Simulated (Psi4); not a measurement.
# NS (Mononitrogen monosulfide): UB2PLYP/def2-QZVPP (density fitting, density fitting for correlation, sweep point 6)

Aim: the vertical ionisation energy of NS (Mononitrogen monosulfide) at UB2PLYP/def2-QZVPP (density fitting, density fitting for correlation, sweep point 6), from 2 runs. 

The calculation is run with Psi4 1.11.

### 1 Starting point

The species is NS (2 atoms), meant as a doublet with charge 0. As SMILES, `[N]=S`. The shape is that of a PBE0-D4/def2-TZVP optimisation.

Bond lengths: N1–S2 1.486 Å.

### 2 The energy at UB2PLYP/def2-QZVPP (density fitting, density fitting for correlation, sweep point 6)

Input file job.dat:

```
memory 1600 MB

molecule {
  0 2
  N      0.000000     0.000000    -0.011220
  S      0.000000     0.000000     1.474400
  symmetry c1
}

set {
  reference uks
  puream true
  scf_type df
  dft_radial_points 99
  dft_spherical_points 590
  num_frozen_docc 6
  maxiter 100
}

E, wfn = energy("b2plyp/def2-QZVPP", return_wfn=True)
```

The run is started by

```
psi4 job.dat job.out -n 1
```

job.out:

```text
[...]
  Running in c1 symmetry.
[...]
  Nuclear repulsion =   39.894352253631489
[...]
  Multiplicity = 2
[...]
  Nalpha       = 12
  Nbeta        = 11
[...]
    Number of basis functions: 127
[...]
   @DF-UKS iter   1:  -452.48866798821501   -3.02050e-01   4.55964e-03 DIIS/ADIIS
[...]
   @DF-UKS iter  12:  -452.63588928867625   -2.61690e-07   5.66409e-07 DIIS
[...]
   @S^2 Observed:                7.822696581E-01
[...]
    Orbital Energies [Eh]
    ---------------------
    Alpha Occupied:
       1A    -90.228108     2A    -14.928274     3A     -8.434229
       4A     -6.280213     5A     -6.278133     6A     -6.277785
       7A     -1.083072     8A     -0.701241     9A     -0.499892
      10A     -0.467297    11A     -0.445386    12A     -0.284415
    Alpha Virtual:
      13A     -0.080262    14A      0.069570    15A      0.181579
      16A      0.181671    17A      0.195503    18A      0.221526
      19A      0.281158    20A      0.281568    21A      0.287067
      22A      0.297421    23A      0.301702    24A      0.398274
      25A      0.411310    26A      0.542748    27A      0.697057
[...]
  @DF-UKS Final Energy:  -452.63588928867625
   => Energetics <=
    Nuclear Repulsion Energy =             39.8943522536314887
    One-Electron Energy =                -702.6879014575499696
    Two-Electron Energy =                 225.6671991422589372
    DFT Exchange-Correlation Energy =     -15.5095392270166919
    Empirical Dispersion Energy =           0.0000000000000000
    VV10 Nonlocal Energy =                  0.0000000000000000
    Total Energy =                       -452.6358892886762533
[...]
 Multipole Moments:
 ------------------------------------------------------------------------------------
     Multipole            Electronic (a.u.)      Nuclear  (a.u.)        Total (a.u.)
 ------------------------------------------------------------------------------------
 L = 1.  Multiply by 2.5417464519 to convert [e a0] to [Debye]
 Dipole X            :         -0.0000000            0.0000000           -0.0000000
 Dipole Y            :          0.0000000            0.0000000            0.0000000
 Dipole Z            :          0.7021800            0.0149414            0.7171215
 Magnitude           :                                                    0.7171215
[...]
```

Run time: 13 s. Hardware: 1 thread of Intel Xeon at 2.70GHz, shared host; peak memory 0.61 GiB.

### 3 The singlet cation

Input file calc.inp:

```
memory 1600 mb

molecule mol {
  1 1
  N      0.000000     0.000000    -0.011220
  S      0.000000     0.000000     1.474400
  symmetry c1
}

set basis def2-QZVPP
set puream true
set scf_type df
set dft_radial_points 99
set dft_spherical_points 590
set num_frozen_docc 6

energy_value, wavefunction = energy('b2plyp', return_wfn=True)
print_variables()
```

The run is started by

```
psi4 -i calc.inp -o calc.out -n 1
```

calc.out:

```text
[...]
  Running in c1 symmetry.
[...]
  Nuclear repulsion =   39.894352253631489
[...]
  Multiplicity = 1
[...]
  Nalpha       = 11
  Nbeta        = 11
[...]
    Number of basis functions: 127
[...]
   @DF-RKS iter   1:  -452.18215273912023    4.46542e-03   3.80832e-03 DIIS/ADIIS
[...]
   @DF-RKS iter   8:  -452.29657421602542   -2.14839e-08   3.01152e-07 DIIS
[...]
    Orbital Energies [Eh]
    ---------------------
    Doubly Occupied:
       1A    -90.614299     2A    -15.309244     3A     -8.814307
       4A     -6.658495     5A     -6.658495     6A     -6.656565
       7A     -1.411049     8A     -1.013928     9A     -0.788123
      10A     -0.766854    11A     -0.766854
[...]
  @DF-RKS Final Energy:  -452.29657421602542
   => Energetics <=
    Nuclear Repulsion Energy =             39.8943522536314887
    One-Electron Energy =                -694.5048119370500217
    Two-Electron Energy =                 217.6396779199249352
    DFT Exchange-Correlation Energy =     -15.3257924525317755
    Empirical Dispersion Energy =           0.0000000000000000
    VV10 Nonlocal Energy =                  0.0000000000000000
    Total Energy =                       -452.2965742160254194
[...]
 Multipole Moments:
 ------------------------------------------------------------------------------------
     Multipole            Electronic (a.u.)      Nuclear  (a.u.)        Total (a.u.)
 ------------------------------------------------------------------------------------
 L = 1.  Multiply by 2.5417464519 to convert [e a0] to [Debye]
 Dipole X            :         -0.0000000            0.0000000           -0.0000000
 Dipole Y            :          0.0000000            0.0000000            0.0000000
 Dipole Z            :          0.7886366            0.0149414            0.8035780
 Magnitude           :                                                    0.8035780
[...]
```

It took 7.8 s on 1 thread of Intel Xeon at 2.70GHz, shared host; peak memory 0.61 GiB.

### 4 Summary of results

At UB2PLYP/def2-QZVPP (density fitting, density fitting for correlation, sweep point 6), 6 core orbitals frozen:

| quantity | value |
| --- | --- |
| doublet NS: total energy | -452.76313 Eh |
| doublet NS: HOMO energy (SCF part's orbitals) (highest over α and β) | -7.74 eV |
| doublet NS: LUMO energy (SCF part's orbitals) (lowest over α and β) | -2.18 eV |
| doublet NS: ⟨S²⟩ | 0.782 |
| singlet cation: total energy | -452.43683 Eh |
| singlet cation: HOMO energy (SCF part's orbitals) | -20.87 eV |
| singlet cation: LUMO energy (SCF part's orbitals) | -10.64 eV |
| singlet cation: HOMO–LUMO gap (SCF part's orbitals) | 10.22 eV |
| vertical ionisation energy (to the singlet cation) | 8.879 eV |

The vertical ionisation energy comes to 8.88 eV (205 kcal/mol). 
